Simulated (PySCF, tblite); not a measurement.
# C3H9OP: protonation, NMR shifts, electronic excitations, part 2 of 3

tblite 0.8.0 and PySCF 2.14.0. Atoms count from 0. Earlier steps stand in the parts before.

## 11. NMR shifts: GIAO PBE0/pcSseg-1

The job: settings as JSON, then the geometry in Å.

```
{"job": {"kind": "nmr", "xc": "PBE0", "basis": "pcSseg-1", "pop": false}, "charge": 0, "multiplicity": 1}
C      1.594185    -0.021337    -0.499766
P      0.126082    -0.172056     0.563639
C     -0.976215    -1.314560    -0.325104
C     -0.698204     1.445966     0.450443
O      0.437204    -0.596155     1.964450
H      1.343994     0.291144    -1.524010
H      2.278570     0.710930    -0.047511
H      2.104588    -0.994980    -0.526045
H     -1.923750    -1.387070     0.228217
H     -1.176502    -0.988441    -1.356145
H     -0.510422    -2.310526    -0.337462
H     -0.907782     1.738620    -0.588760
H     -0.051474     2.200152     0.921720
H     -1.639501     1.400548     1.017039
```

Method: GIAO PBE0/pcSseg-1 NMR shielding, non-relativistic, gas phase.

Log:

```text
coarse grid: 11552 points
cycle   1  E = -535.7385083290  dE =  5.113e-01  |g| = 9.393e-01  |ddm| = 3.203e+00
cycle   2  E = -535.1541754911  dE =  5.843e-01  |g| = 1.913e+00  |ddm| = 4.012e+00
cycle   3  E = -535.9033533567  dE = -7.492e-01  |g| = 2.398e-01  |ddm| = 3.352e+00
cycle   4  E = -535.9162536129  dE = -1.290e-02  |g| = 6.953e-02  |ddm| = 2.531e-01
cycle   5  E = -535.9174097041  dE = -1.156e-03  |g| = 4.599e-03  |ddm| = 4.919e-02
cycle   6  E = -535.9174145082  dE = -4.804e-06  |g| = 7.670e-04  |ddm| = 6.612e-03
final grid: 105112 points
cycle   7  E = -535.9576970485  dE = -1.889e-05  |g| = 1.049e-02  |ddm| = 2.583e-02
cycle   8  E = -535.9576598029  dE =  3.725e-05  |g| = 1.728e-02  |ddm| = 2.395e-02
cycle   9  E = -535.9577193148  dE = -5.951e-05  |g| = 2.615e-03  |ddm| = 1.757e-02
cycle  10  E = -535.9577206285  dE = -1.314e-06  |g| = 1.340e-04  |ddm| = 2.265e-03
cycle  11  E = -535.9577206328  dE = -4.316e-09  |g| = 3.872e-05  |ddm| = 2.084e-04
cycle  12  E = -535.9577206332  dE = -3.786e-10  |g| = 9.705e-06  |ddm| = 5.351e-05
converged SCF energy = -535.9577206332

GIAO shielding tensors (ppm)
atom      isotropic    diamagn.    paramagn.     s11        s22        s33       span
  0 C      164.730     257.417     -92.686    149.137    157.839    187.215     38.078
  1 P      310.426     964.554    -654.129    231.421    231.662    468.194    236.773
  2 C      164.712     257.447     -92.735    149.390    157.560    187.187     37.797
  3 C      164.710     257.447     -92.737    149.440    157.506    187.184     37.744
  4 O      219.999     393.716    -173.718    110.812    274.005    275.179    164.367
  5 H       30.553      32.108      -1.555     27.064     28.516     36.080      9.017
  6 H       29.907      30.565      -0.658     26.544     27.788     35.387      8.843
  7 H       29.906      30.567      -0.660     26.543     27.800     35.376      8.832
  8 H       29.914      30.598      -0.685     26.531     27.827     35.382      8.851
  9 H       30.549      32.123      -1.574     27.072     28.525     36.049      8.977
 10 H       29.908      30.554      -0.646     26.547     27.768     35.408      8.861
 11 H       30.550      32.127      -1.577     27.074     28.526     36.050      8.976
 12 H       29.909      30.572      -0.663     26.541     27.786     35.399      8.859
 13 H       29.913      30.590      -0.678     26.538     27.807     35.394      8.856
```

Wall time 10 s (1 thread of Arm Neoverse V1, shared host); peak memory 0.68 GiB.

The references, computed at this level on geometries of the same kind, shield at (ppm): 1H TMS 31.27, 13C TMS 184.4, 17O H2O 334.6, 31P H3PO4 310.1. Their shielding less the atom's gives the shift. The references are single molecules in the gas phase, so shifts against H2O, NH3, PH3, H3PO4 or CFCl3 are not on the usual liquid scales and can be off by tens of ppm. Atoms listed in one row are averaged.

| atoms | environment | σ (ppm) | δ (ppm) | δ scaled to CDCl3 |
| --- | --- | --- | --- | --- |
| C0, C2, C3 | methyl carbon bonded to P | 164.7 | 19.7 | 18.6 |
| H5, H6, H7, H8, H9 and 4 more | hydrogen on a methyl carbon bonded to P | 30.12 | 1.14 | 1.30 |
| P1 | phosphorus bonded to 3 C, O | 310.4 | -0.3 | – |
| O4 | P=O oxygen | 220.0 | 114.6 | – |

The scaled column applies a straight-line fit of computed shieldings to shifts measured in CDCl3 (root-mean-square error 0.21 ppm for H, 2.0 ppm for C).

## 12. Electronic excitations: TDDFT PBE0/def2-SVPD

Settings changed since step 11:

```diff
@@ -1,2 +1,2 @@
-{"job": {"kind": "nmr", "xc": "PBE0", "basis": "pcSseg-1", "pop": false}, "charge": 0, "multiplicity": 1}
+{"job": {"kind": "uv", "xc": "PBE0", "basis": "def2-SVPD", "nstates": 6, "ntriplets": 0}, "charge": 0, "multiplicity": 1}
 C      1.594185    -0.021337    -0.499766
```

With the program's defaults for keys left out, this is: TDDFT PBE0/def2-SVPD, vertical, gas phase, core orbitals frozen in the response.

Log:

```text
coarse grid: 11552 points
cycle   1  E = -535.5191604733  dE =  4.708e-01  |g| = 8.900e-01  |ddm| = 5.259e+00
cycle   2  E = -534.9020721062  dE =  6.171e-01  |g| = 1.910e+00  |ddm| = 2.747e+00
cycle   3  E = -535.6791173607  dE = -7.770e-01  |g| = 2.154e-01  |ddm| = 2.263e+00
cycle   4  E = -535.6896480752  dE = -1.053e-02  |g| = 6.914e-02  |ddm| = 3.989e-01
cycle   5  E = -535.6908406666  dE = -1.193e-03  |g| = 3.852e-03  |ddm| = 9.600e-02
cycle   6  E = -535.6908437130  dE = -3.046e-06  |g| = 1.490e-03  |ddm| = 8.017e-03
final grid: 105112 points
cycle   7  E = -535.7606571375  dE = -2.323e-05  |g| = 9.934e-03  |ddm| = 1.213e-01
cycle   8  E = -535.7606186541  dE =  3.848e-05  |g| = 1.685e-02  |ddm| = 2.950e-02
cycle   9  E = -535.7606785008  dE = -5.985e-05  |g| = 2.455e-03  |ddm| = 1.879e-02
cycle  10  E = -535.7606797528  dE = -1.252e-06  |g| = 8.865e-05  |ddm| = 2.532e-03
cycle  11  E = -535.7606797550  dE = -2.206e-09  |g| = 2.928e-05  |ddm| = 3.413e-04
cycle  12  E = -535.7606797553  dE = -2.483e-10  |g| = 7.394e-06  |ddm| = 9.218e-05
converged SCF energy = -535.7606797553

Static polarisability (au): isotropic 64.943, principal 62.728 66.037 66.065

Singlet excitations
state   eV       nm        f      main configurations
  1   6.7686    183.2   0.03306   H->L 0.97
  2   6.7694    183.2   0.03307   H-1->L 0.97
  3   7.7406    160.2   0.00046   H->L+3 0.74, H-1->L+3 0.09
  4   7.7423    160.1   0.00038   H-1->L+3 0.74, H->L+3 0.09
  5   7.8650    157.6   0.00001   H->L+1 0.33, H-1->L+2 0.29, H-1->L+1 0.17
  6   7.8827    157.3   0.01580   H->L+2 0.33, H-1->L+1 0.31, H-1->L+2 0.16
```

Run time: 17 s. Hardware: 1 thread of Arm Neoverse V1, shared host; peak memory 0.78 GiB.

The orbitals next to the gap, with their largest atomic shares:

| orbital | eV | atoms |
| --- | --- | --- |
| HOMO−3 | -10.33 | C3 21 %, C2 20 %, P1 16 % |
| HOMO−2 | -9.97 | O4 68 %, P1 14 % |
| HOMO−1 | -7.50 | O4 68 %, P1 13 %, C2 10 % |
| HOMO | -7.50 | O4 68 %, P1 13 %, C3 9 % |
| LUMO | 0.32 | C2 14 %, C0 14 %, C3 14 % |
| LUMO+1 | 1.41 | C2 16 %, C3 15 %, H10 10 % |
| LUMO+2 | 1.41 | C0 20 %, H7 11 %, H6 11 % |

With each of the 6 states as a Gaussian band of 0.4 eV half-width at 1/e, the curve within the window shown has maxima at 184 nm (ε 2,700), 158 nm (ε 670) L/(mol cm). Beyond the last state computed it falls off for lack of states. The curve at chosen wavelengths:

(nm, ε (L/mol/cm)): (152, 375), (154, 524), (156, 634), (158, 672), (160, 632), (162, 539), (164, 436), (166, 371), (168, 387), (170, 514), (172, 766), (174, 1130), (176, 1567), (177, 1792), (179, 2209), (181, 2519), (183, 2669), (185, 2637), (187, 2441), (189, 2125), (191, 1747), (193, 1362), (195, 1009), (197, 713), (199, 483), (201, 313)

Ground-state properties from the same run:

| property | computed |
| --- | --- |
| dipole moment (D) | 4.56 |
| polarisability (Å³) | 9.62 |
| HOMO–LUMO gap (eV) | 7.82 |
| −ε(HOMO) (eV) | 7.50 |

## 13. NMR shifts (C₃H₁₀OP+): GIAO PBE0/pcSseg-1

The job: settings as JSON, then the geometry in Å.

```
{"job": {"kind": "nmr", "xc": "PBE0", "basis": "pcSseg-1", "pop": false}, "charge": 1, "multiplicity": 1}
C      1.625059    -0.024279    -0.456297
P      0.073950    -0.169059     0.422601
C     -0.983401    -1.388081    -0.328922
C     -0.735868     1.423065     0.516479
O      0.323871    -0.748941     1.892036
H      1.439333     0.306121    -1.489813
H      2.277008     0.711415     0.038332
H      2.126536    -1.003313    -0.471957
H     -1.912565    -1.469535     0.253995
H     -1.219785    -1.092120    -1.361578
H     -0.471496    -2.361526    -0.330816
H     -0.965630     1.785040    -0.497459
H     -0.078982     2.154028     1.011730
H     -1.670051     1.325853     1.089093
H      0.889409    -0.241665     2.492729
```

Level: GIAO PBE0/pcSseg-1 NMR shielding, non-relativistic, gas phase.

Log:

```text
coarse grid: 12168 points
cycle   1  E = -536.1902676154  dE =  7.561e-01  |g| = 6.981e-01  |ddm| = 3.242e+00
cycle   2  E = -536.1122920886  dE =  7.798e-02  |g| = 9.622e-01  |ddm| = 1.288e+00
cycle   3  E = -536.2797269666  dE = -1.674e-01  |g| = 1.229e-01  |ddm| = 8.502e-01
cycle   4  E = -536.2827240463  dE = -2.997e-03  |g| = 2.755e-02  |ddm| = 1.114e-01
cycle   5  E = -536.2828934340  dE = -1.694e-04  |g| = 3.032e-03  |ddm| = 2.131e-02
cycle   6  E = -536.2828951530  dE = -1.719e-06  |g| = 5.885e-04  |ddm| = 3.113e-03
final grid: 110480 points
cycle   7  E = -536.3219778786  dE = -2.490e-05  |g| = 9.196e-03  |ddm| = 2.276e-02
cycle   8  E = -536.3219662446  dE =  1.163e-05  |g| = 1.203e-02  |ddm| = 1.477e-02
cycle   9  E = -536.3219962165  dE = -2.997e-05  |g| = 1.540e-03  |ddm| = 9.063e-03
cycle  10  E = -536.3219966502  dE = -4.336e-07  |g| = 6.010e-05  |ddm| = 1.075e-03
cycle  11  E = -536.3219966511  dE = -8.631e-10  |g| = 2.790e-05  |ddm| = 1.140e-04
converged SCF energy = -536.3219966511

GIAO shielding tensors (ppm)
atom      isotropic    diamagn.    paramagn.     s11        s22        s33       span
  0 C      168.907     258.163     -89.256    153.416    164.834    188.471     35.054
  1 P      229.626     968.225    -738.598    191.495    192.204    305.179    113.684
  2 C      171.601     257.526     -85.925    156.656    169.053    189.095     32.438
  3 C      168.862     258.177     -89.315    153.458    164.693    188.436     34.979
  4 O      265.954     389.631    -123.676    252.361    264.216    281.286     28.924
  5 H       29.467      30.727      -1.261     25.363     26.783     36.254     10.891
  6 H       29.147      29.870      -0.723     24.993     26.671     35.778     10.785
  7 H       28.967      29.302      -0.335     24.635     26.395     35.871     11.236
  8 H       28.879      28.934      -0.055     24.508     26.217     35.912     11.404
  9 H       29.622      30.441      -0.818     25.381     27.004     36.482     11.102
 10 H       28.877      28.906      -0.029     24.508     26.198     35.927     11.419
 11 H       29.468      30.740      -1.272     25.370     26.787     36.248     10.878
 12 H       29.151      29.879      -0.728     24.995     26.682     35.775     10.779
 13 H       28.962      29.310      -0.348     24.629     26.384     35.873     11.244
 14 H       28.074      30.458      -2.383     19.943     22.947     41.333     21.390
```

Wall time 11 s (1 thread of Arm Neoverse V1, shared host); peak memory 0.71 GiB.

The references, computed at this level on geometries of the same kind, shield at (ppm): 1H TMS 31.27, 13C TMS 184.4, 17O H2O 334.6, 31P H3PO4 310.1. Their shielding less the atom's gives the shift. The references are single molecules in the gas phase, so shifts against H2O, NH3, PH3, H3PO4 or CFCl3 are not on the usual liquid scales and can be off by tens of ppm. Atoms listed in one row are averaged.

| atoms | environment | σ (ppm) | δ (ppm) |
| --- | --- | --- | --- |
| C0, C2, C3 | methyl carbon bonded to P | 169.8 | 14.6 |
| H14 | hydrogen on an oxygen bonded to P | 28.07 | 3.19 |
| H5, H6, H7, H8, H9 and 4 more | hydrogen on a methyl carbon bonded to P | 29.17 | 2.10 |
| P1 | phosphorus bonded to 3 C, O | 229.6 | 80.5 |
| O4 | oxygen bonded to P, H | 266.0 | 68.6 |

## 14. Electronic excitations (C3H10OP+): TDDFT PBE0/def2-SVPD

Settings changed since step 13:

```diff
@@ -1,2 +1,2 @@
-{"job": {"kind": "nmr", "xc": "PBE0", "basis": "pcSseg-1", "pop": false}, "charge": 1, "multiplicity": 1}
+{"job": {"kind": "uv", "xc": "PBE0", "basis": "def2-SVPD", "nstates": 6, "ntriplets": 0}, "charge": 1, "multiplicity": 1}
 C      1.625059    -0.024279    -0.456297
```

Level: TDDFT PBE0/def2-SVPD, vertical, gas phase, core orbitals frozen in the response.

Log:

```text
coarse grid: 12168 points
cycle   1  E = -535.9737133724  dE =  7.129e-01  |g| = 6.545e-01  |ddm| = 7.057e+00
cycle   2  E = -535.8955378000  dE =  7.818e-02  |g| = 9.176e-01  |ddm| = 2.229e+00
cycle   3  E = -536.0577679770  dE = -1.622e-01  |g| = 1.209e-01  |ddm| = 1.186e+00
cycle   4  E = -536.0608263470  dE = -3.058e-03  |g| = 2.658e-02  |ddm| = 2.216e-01
cycle   5  E = -536.0609984865  dE = -1.721e-04  |g| = 2.923e-03  |ddm| = 4.477e-02
cycle   6  E = -536.0610001966  dE = -1.710e-06  |g| = 5.813e-04  |ddm| = 7.775e-03
final grid: 110480 points
cycle   7  E = -536.1297671706  dE = -2.878e-05  |g| = 8.759e-03  |ddm| = 1.220e-01
cycle   8  E = -536.1297569427  dE =  1.023e-05  |g| = 1.124e-02  |ddm| = 2.785e-02
cycle   9  E = -536.1297847705  dE = -2.783e-05  |g| = 1.561e-03  |ddm| = 1.479e-02
cycle  10  E = -536.1297852461  dE = -4.756e-07  |g| = 6.811e-05  |ddm| = 1.932e-03
cycle  11  E = -536.1297852472  dE = -1.123e-09  |g| = 3.093e-05  |ddm| = 2.996e-04
cycle  12  E = -536.1297852475  dE = -2.752e-10  |g| = 6.579e-06  |ddm| = 1.058e-04
converged SCF energy = -536.1297852475

Static polarisability (au): isotropic 58.599, principal 55.243 59.962 60.591

Singlet excitations
state   eV       nm        f      main configurations
  1   8.4840    146.1   0.00806   H->L 0.96
  2   9.2367    134.2   0.00424   H-1->L 0.94
  3   9.5195    130.2   0.03029   H->L+1 0.89
  4   9.9868    124.1   0.00113   H-2->L 0.78, H->L+2 0.13
  5  10.1662    122.0   0.10156   H-1->L+1 0.78, H-3->L 0.15
  6  10.1813    121.8   0.05202   H->L+2 0.77, H-2->L 0.12
```

Run time: 20 s. Hardware: 1 thread of Arm Neoverse V1, shared host; peak memory 0.79 GiB.

The orbitals next to the gap, with their largest atomic shares:

| orbital | eV | atoms |
| --- | --- | --- |
| HOMO−3 | -16.13 | O4 29 %, C0 12 %, C2 12 % |
| HOMO−2 | -15.90 | O4 20 %, C3 16 %, C0 16 % |
| HOMO−1 | -15.19 | C2 22 %, O4 19 %, P1 18 % |
| HOMO | -14.60 | O4 45 %, C3 14 %, C0 14 % |
| LUMO | -4.44 | O4 24 %, P1 23 %, H14 13 % |
| LUMO+1 | -3.75 | P1 14 %, C0 14 %, C3 14 % |
| LUMO+2 | -2.91 | P1 24 %, C0 12 %, C3 12 % |

With each of the 6 states as a Gaussian band of 0.4 eV half-width at 1/e, the curve within the window shown has maxima at 146 nm (ε 330), 122 nm (ε 6,300) L/(mol cm). Beyond the last state computed it falls off for lack of states. The curve at chosen wavelengths:

```tsv
nm	ε (L/mol/cm)
118	3425
120	5591
121	6206
123	5973
124	5277
126	3606
127	2918
129	2036
130	1769
132	1345
133	1142
135	753
136	590
138	366
139	308
141	276
142	287
144	322
145	332
147	321
148	299
150	232
151	194
153	123
154	93
156	49
```

Further results of this job:

| property | computed |
| --- | --- |
| polarisability (Å³) | 8.68 |
| HOMO–LUMO gap (eV) | 10.16 |
| −ε(HOMO) (eV) | 14.60 |

## 15. Spectra of the species

The job: settings as JSON, then the geometry in Å.

```
{"job": {"kind": "pa", "geom": {"xc": "PBE0", "basis": "def2-SVP", "d3": "d3bj", "grid": 1}, "level": {"xc": "wB97X", "basis": "def2-TZVP", "d3": "d3bj"}, "spectra": true}, "charge": 0, "multiplicity": 1}
C      1.594185    -0.021337    -0.499766
P      0.126082    -0.172056     0.563639
C     -0.976215    -1.314560    -0.325104
C     -0.698204     1.445966     0.450443
O      0.437204    -0.596155     1.964450
H      1.343994     0.291144    -1.524010
H      2.278570     0.710930    -0.047511
H      2.104588    -0.994980    -0.526045
H     -1.923750    -1.387070     0.228217
H     -1.176502    -0.988441    -1.356145
H     -0.510422    -2.310526    -0.337462
H     -0.907782     1.738620    -0.588760
H     -0.051474     2.200152     0.921720
H     -1.639501     1.400548     1.017039
```

Log:

```text
nmr CP(C)(C)=O +0: GIAO PBE0/pcSseg-1 NMR shielding, non-relativistic, gas phase
uv CP(C)(C)=O +0: TDDFT PBE0/def2-SVPD, vertical, gas phase, core orbitals frozen in the response
nmr C[P+](C)(C)O +1: GIAO PBE0/pcSseg-1 NMR shielding, non-relativistic, gas phase
uv C[P+](C)(C)O +1: TDDFT PBE0/def2-SVPD, vertical, gas phase, core orbitals frozen in the response
```

It took 59 s on 1 thread of Arm Neoverse V1, shared host; peak memory 0.79 GiB.

This step only lists the spectra that were run on the species above.

## 16. Single point (C3H9OP): TPSSh/def2-TZVP

Geometry: PBE0-D3(BJ)/def2-SVP.

Settings changed since step 15:

```diff
@@ -1,2 +1,2 @@
-{"job": {"kind": "pa", "geom": {"xc": "PBE0", "basis": "def2-SVP", "d3": "d3bj", "grid": 1}, "level": {"xc": "wB97X", "basis": "def2-TZVP", "d3": "d3bj"}, "spectra": true}, "charge": 0, "multiplicity": 1}
+{"job": {"kind": "sp", "xc": "TPSSh", "basis": "def2-TZVP", "grid": 1}, "charge": 0, "multiplicity": 1}
 C      1.594185    -0.021337    -0.499766
```

Log:

```text
final grid: 49384 points
cycle   1  E = -536.2709622035  dE =  4.246e-01  |g| = 1.042e+00  |ddm| = 2.674e+00
cycle   2  E = -535.1040547582  dE =  1.167e+00  |g| = 2.481e+00  |ddm| = 1.090e+01
cycle   3  E = -536.4535713626  dE = -1.350e+00  |g| = 3.706e-01  |ddm| = 1.042e+01
cycle   4  E = -536.4843986970  dE = -3.083e-02  |g| = 1.252e-01  |ddm| = 3.631e-01
cycle   5  E = -536.4880429048  dE = -3.644e-03  |g| = 1.425e-02  |ddm| = 8.304e-02
cycle   6  E = -536.4880899605  dE = -4.706e-05  |g| = 3.217e-03  |ddm| = 2.711e-02
cycle   7  E = -536.4880923310  dE = -2.370e-06  |g| = 8.663e-04  |ddm| = 4.185e-03
cycle   8  E = -536.4880925215  dE = -1.905e-07  |g| = 1.104e-04  |ddm| = 1.453e-03
cycle   9  E = -536.4880925243  dE = -2.845e-09  |g| = 2.233e-05  |ddm| = 1.106e-04
converged SCF energy = -536.4880925243
```

Run time: 11 s. Hardware: 1 thread of Arm Neoverse V1, shared host; peak memory 0.75 GiB.

## 17. Single point (C₃H₁₀OP+): TPSSh/def2-TZVP

Geometry: PBE0-D3(BJ)/def2-SVP.

The job: settings as JSON, then the geometry in Å.

```
{"job": {"kind": "sp", "xc": "TPSSh", "basis": "def2-TZVP", "grid": 1}, "charge": 1, "multiplicity": 1}
C      1.625059    -0.024279    -0.456297
P      0.073950    -0.169059     0.422601
C     -0.983401    -1.388081    -0.328922
C     -0.735868     1.423065     0.516479
O      0.323871    -0.748941     1.892036
H      1.439333     0.306121    -1.489813
H      2.277008     0.711415     0.038332
H      2.126536    -1.003313    -0.471957
H     -1.912565    -1.469535     0.253995
H     -1.219785    -1.092120    -1.361578
H     -0.471496    -2.361526    -0.330816
H     -0.965630     1.785040    -0.497459
H     -0.078982     2.154028     1.011730
H     -1.670051     1.325853     1.089093
H      0.889409    -0.241665     2.492729
```

Log:

```text
final grid: 51856 points
cycle   1  E = -536.7315069545  dE =  6.411e-01  |g| = 8.117e-01  |ddm| = 2.661e+00
cycle   2  E = -536.5390617884  dE =  1.924e-01  |g| = 1.295e+00  |ddm| = 1.326e+00
cycle   3  E = -536.8437028067  dE = -3.046e-01  |g| = 1.967e-01  |ddm| = 1.001e+00
cycle   4  E = -536.8516852840  dE = -7.982e-03  |g| = 4.427e-02  |ddm| = 1.535e-01
cycle   5  E = -536.8521220110  dE = -4.367e-04  |g| = 6.720e-03  |ddm| = 3.016e-02
cycle   6  E = -536.8521311596  dE = -9.149e-06  |g| = 2.325e-03  |ddm| = 6.598e-03
cycle   7  E = -536.8521324283  dE = -1.269e-06  |g| = 4.261e-04  |ddm| = 2.220e-03
cycle   8  E = -536.8521324717  dE = -4.338e-08  |g| = 6.925e-05  |ddm| = 3.718e-04
cycle   9  E = -536.8521324727  dE = -1.073e-09  |g| = 2.307e-05  |ddm| = 5.588e-05
converged SCF energy = -536.8521324727
```

Wall time 13 s (1 thread of Arm Neoverse V1, shared host); peak memory 0.72 GiB.

## 18. Protonation: TPSSh/def2-TZVP

This step combines the energies above: geometries from PBE0-D3(BJ)/def2-SVP, zero-point and thermal terms from GFN2-xTB.

The job: settings as JSON, then the geometry in Å.

```
{"job": {"kind": "pa", "geom": {"xc": "PBE0", "basis": "def2-SVP", "d3": "d3bj", "grid": 1}, "level": {"xc": "TPSSh", "basis": "def2-TZVP", "grid": 1}}, "charge": 0, "multiplicity": 1}
C      1.594185    -0.021337    -0.499766
P      0.126082    -0.172056     0.563639
C     -0.976215    -1.314560    -0.325104
C     -0.698204     1.445966     0.450443
O      0.437204    -0.596155     1.964450
H      1.343994     0.291144    -1.524010
H      2.278570     0.710930    -0.047511
H      2.104588    -0.994980    -0.526045
H     -1.923750    -1.387070     0.228217
H     -1.176502    -0.988441    -1.356145
H     -0.510422    -2.310526    -0.337462
H     -0.907782     1.738620    -0.588760
H     -0.051474     2.200152     0.921720
H     -1.639501     1.400548     1.017039
```

Output (the driver's rows laid out field by field):

```text
protonation site by site, TPSSh/def2-TZVP // PBE0-D3(BJ)/def2-SVP

row 1
  formula                 C3H10OP
  charge                  1
  multiplicity            1
  smiles                  C[P+](C)(C)O
  kept                    yes
  pieces                  1
  point_group             Cs
  atom                    4
  element                 O
  electronic              955.79
  enthalpy                935.12
  free_energy             908.7
  share_gas               1.0
```

It took 24 s on 1 thread of Arm Neoverse V1, shared host; peak memory 0.72 GiB.

Energy given off on adding a proton (kJ/mol, gas phase, 298 K for the thermal columns):

| site | product | electronic | enthalpy | free energy |
| --- | --- | --- | --- | --- |
| O4 | C[P+](C)(C)O | 955.8 | 935.1 | 908.7 |

(Continued in part 3 of 3.)
